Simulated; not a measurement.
One group Y is varied and pulled off as a radical: adamantane-like cage (HSi)3(YSi)O6. Isolated molecules, 0 K electronic values unless said otherwise. Each species was relaxed from one start; no search for lower structures was made at this level. Strings in code marks are SMILES.

Quantity: electronic energy of homolysis of the metal–ligand bond (relaxed doublet parts, no counterpoise, zero-point or spin–orbit term), in kJ/mol. In def2-SVP and cc-pVDZ the basis set superposition error makes bonds too strong.

A: n-butyl: adamantane-like cage (HSi)3(n-butylSi)O6
B: vinyl: adamantane-like cage (HSi)3(vinylSi)O6
C: ethyl: adamantane-like cage (HSi)3(ethylSi)O6

Q: Order them by electronic energy of homolysis of the metal–ligand bond (relaxed doublet parts, no counterpoise, zero-point or spin–orbit term) (lowest first) at the level B3LYP-D3(BJ)/def2-SVP.

A: C (415.6 kJ/mol), A (417.9 kJ/mol), B (460.9 kJ/mol)
